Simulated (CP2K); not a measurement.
**RM1 run of C2H2FO− (SMILES C=C([O-])F)**

Aim: the energy difference between two shapes of C2H2FO− at RM1, from 2 runs. 

The calculation is run with CP2K 2026.2.

6 further runs of the same task are left out: 2 that didn't finish, 4 set aside as unsound or not needed.

### 1 Starting point

The species is C2H2FO− (6 atoms), meant as a singlet with charge -1. As SMILES, `C=C([O-])F`. Geometry: relaxed at GFN2-xTB.

Bond lengths: C1–C2 1.341 Å, C2–O3 1.223 Å, C2–F4 1.506 Å, C1–H5 1.075 Å, C1–H6 1.077 Å. Angles: C1–C2–O3 136.6°, C1–C2–F4 110.1°, O3–C2–F4 113.3°, C2–C1–H5 121.9°, C2–C1–H6 119.9°, H5–C1–H6 118.2°.

### 2 Energy and gradient at RM1

molecule.xyz reads:

```xyz
6

C     -0.292600     0.643800    -0.167390
C      0.235510    -0.495100     0.304610
O      0.506390    -0.961650     1.402440
F      0.572590    -1.419790    -0.834850
H     -0.429960     0.811890    -1.220670
H     -0.591920     1.420860     0.515860
```

calc.py reads:

```python
import numpy as np
from ase.io import read
from ase.calculators.cp2k import CP2K

atoms = read("molecule.xyz")
atoms.set_cell([11.2, 12.8, 12.6])
atoms.center()
template = """
&FORCE_EVAL
  METHOD QUICKSTEP
  &DFT
    CHARGE -1
    MULTIPLICITY 1
    # Quickstep
    &QS
      METHOD RM1
      EPS_DEFAULT 1.0E-10
      &SE
        &COULOMB
          CUTOFF [angstrom] 50
          RC_RANGE [angstrom] 0
        &END COULOMB
        &EXCHANGE
          CUTOFF [angstrom] 50
          RC_RANGE [angstrom] 0
        &END EXCHANGE
      &END SE
    &END QS
    # cluster boundary conditions
    &POISSON
      PERIODIC NONE
      POISSON_SOLVER ANALYTIC
    &END POISSON
    &SCF
      SCF_GUESS ATOMIC
      EPS_SCF 1.0E-07
      MAX_SCF 100
      ADDED_MOS 2
      &DIAGONALIZATION
        ALGORITHM STANDARD
      &END DIAGONALIZATION
      &MIXING
        METHOD DIRECT_P_MIXING
        ALPHA 0.4
      &END MIXING
    &END SCF
    # extra output
    &PRINT
      &MOMENTS
        PERIODIC F
        REFERENCE COM
        MAX_MOMENT 1
      &END MOMENTS
      &MO ON
        ENERGIES T
        OCCUPATION_NUMBERS T
        NDIGITS 6
        &EACH
          QS_SCF 0
        &END EACH
        ADD_LAST NUMERIC
      &END MO
      &HIRSHFELD OFF
      &END HIRSHFELD
    &END PRINT
  &END DFT
  # atoms, cell and kinds
  &SUBSYS
  &END SUBSYS
&END FORCE_EVAL
"""
calculator = CP2K(command="cp2k.psmp -s", label="qs", inp=template, basis_set=None, basis_set_file=None, potential_file=None, pseudo_potential=None, xc=None, cutoff=None, max_scf=None, charge=None, uks=False,
            force_eval_method=None, print_level="LOW", poisson_solver=None, stress_tensor=False)
atoms.calc = calculator
e = atoms.get_potential_energy()
f = atoms.get_forces()
print(f"energy = {e:.6f} eV")
print("forces (eV/angstrom):")
for s, v in zip(atoms.get_chemical_symbols(), f):
    print(f"{s:2s} {v[0]:10.5f} {v[1]:10.5f} {v[2]:10.5f}")
```

Command:

```bash
$ OMP_NUM_THREADS=1 python calc.py
```

The program printed:

```text
energy = -1083.028638 eV
forces (eV/angstrom):
C    -0.52452    1.17481   -0.16054
C     0.76894   -2.26836   -3.76289
O     0.44266   -0.91882    0.65682
F    -0.54062    1.69624    3.38620
H    -0.11104    0.26018    0.05165
H    -0.03542    0.05595   -0.17123
```

qs.out:

```text
CP2K| version string:                                       CP2K version 2026.2
 CP2K| Input file name                                                    qs.inp

[... 19 lines left out ...]
 *** WARNING in qs_kind_types.F:2264 :: Information provided in the input ***
[... 5 lines left out ...]
 *** WARNING in qs_kind_types.F:2264 :: Information provided in the input ***
[... 75 lines left out ...]
  *** SCF run converged in    17 steps ***
[... 9 lines left out ...]
  Heat of formation [kcal/mol]:                               -92.12628615401067
[... 14 lines left out ...]
 SE_DIPOLE| Moment [a.u.]           0.01931718       0.01052095       0.39884431
[... 1 line left out ...]
 SE_DIPOLE| Derivative [a.u.]       0.00000000       0.00000000       0.00000000
[... 27 lines left out ...]
 -------------------------------------------------------------------------------
```

Wall time 0.68 s (1 thread of Arm Neoverse V2, shared host).

### 3 The distorted shape

molecule.xyz reads:

```xyz
6

C     -0.296667     0.658102    -0.166085
C      0.188097    -0.528471     0.450116
O      0.627392    -0.868985     1.441182
F      0.635688    -1.595366    -0.902043
H     -0.356237     0.763748    -1.263423
H     -0.496938     1.278125     0.464199
```

job.py reads:

```python
import numpy as np
from ase.io import read
from ase.calculators.cp2k import CP2K

atoms = read("molecule.xyz")
atoms.set_cell([11.1, 12.9, 12.7])
atoms.center()
cp2k_input = """
&FORCE_EVAL
  METHOD Quickstep
  &DFT
    CHARGE -1
    MULTIPLICITY 1
    &QS
      METHOD RM1
      EPS_DEFAULT 1.0E-10
      &SE
        &COULOMB
          CUTOFF [angstrom] 50
          RC_RANGE [angstrom] 0
        &END COULOMB
        &EXCHANGE
          CUTOFF [angstrom] 50
          RC_RANGE [angstrom] 0
        &END EXCHANGE
      &END SE
    &END QS
    &POISSON
      PERIODIC NONE
      POISSON_SOLVER ANALYTIC
    &END POISSON
    &SCF
      SCF_GUESS ATOMIC
      EPS_SCF 1.0E-07
      MAX_SCF 100
      ADDED_MOS 2
      &DIAGONALIZATION
        ALGORITHM STANDARD
      &END DIAGONALIZATION
      &MIXING
        METHOD DIRECT_P_MIXING
        ALPHA 0.4
      &END MIXING
    &END SCF
    # extra output
    &PRINT
      &MOMENTS
        PERIODIC F
        REFERENCE COM
        MAX_MOMENT 1
      &END MOMENTS
      &MO ON
        ENERGIES T
        OCCUPATION_NUMBERS T
        NDIGITS 6
        &EACH
          QS_SCF 0
        &END EACH
        ADD_LAST NUMERIC
      &END MO
      &HIRSHFELD OFF
      &END HIRSHFELD
    &END PRINT
  &END DFT
  # atoms, cell and kinds
  &SUBSYS
  &END SUBSYS
&END FORCE_EVAL
"""
calc = CP2K(command="cp2k.psmp -s", label="molecule", inp=cp2k_input, basis_set=None, basis_set_file=None, potential_file=None, pseudo_potential=None, xc=None, cutoff=None, max_scf=None, charge=None, uks=False,
            force_eval_method=None, print_level="LOW", poisson_solver=None, stress_tensor=False)
atoms.calc = calc
print("E / eV:", round(atoms.get_potential_energy(), 6))
forces = atoms.get_forces()
print(np.array2string(forces, precision=5, suppress_small=True))
print("largest force / (eV/A): %.4f" % np.linalg.norm(forces, axis=1).max())
```

Command:

```bash
$ OMP_NUM_THREADS=1 python job.py
```

The program printed:

```text
E / eV: -1080.905366
[[ 2.70173 -8.52654 -4.74431]
 [-2.40575  4.86332 -9.78129]
 [ 2.54942 -3.42762  5.94344]
 [-0.50636  0.83176  2.19327]
 [-0.09498 -0.07916  1.15008]
 [-2.24405  6.33824  5.23882]]
largest force / (eV/A): 11.1854
```

molecule.out:

```text
CP2K| version string:                                       CP2K version 2026.2
 CP2K| Input file name                                              molecule.inp

[... 19 lines left out ...]
 *** WARNING in qs_kind_types.F:2264 :: Information provided in the input ***
[... 5 lines left out ...]
 *** WARNING in qs_kind_types.F:2264 :: Information provided in the input ***
[... 80 lines left out ...]
  *** SCF run converged in    22 steps ***
[... 9 lines left out ...]
  Heat of formation [kcal/mol]:                               -43.16245458745128
[... 14 lines left out ...]
 SE_DIPOLE| Moment [a.u.]           0.19296494      -0.15740519      -0.56406448
[... 1 line left out ...]
 SE_DIPOLE| Derivative [a.u.]       0.00000000       0.00000000       0.00000000
[... 27 lines left out ...]
 -------------------------------------------------------------------------------
```

It took 0.68 s on 1 thread of Arm Neoverse V2, shared host.

### 4 Summary of results

At RM1:

| quantity | value |
| --- | --- |
| first shape: total energy | -39.80057 Eh |
| first shape: HOMO energy | -2.65 eV |
| first shape: LUMO energy | 8.15 eV |
| first shape: HOMO–LUMO gap | 10.80 eV |
| first shape: heat of formation | -92.1 kcal/mol |
| distorted shape: total energy | -39.72254 Eh |
| distorted shape: HOMO energy | -2.71 eV |
| distorted shape: LUMO energy | 7.33 eV |
| distorted shape: HOMO–LUMO gap | 10.04 eV |
| distorted shape: heat of formation | -43.2 kcal/mol |
| energy change with the atoms displaced | 2.123 eV |

What this shows: With the atoms displaced the energy rises by 2.12 eV (205 kJ/mol). The first shape isn't relaxed at this level, so the change isn't measured from a minimum.
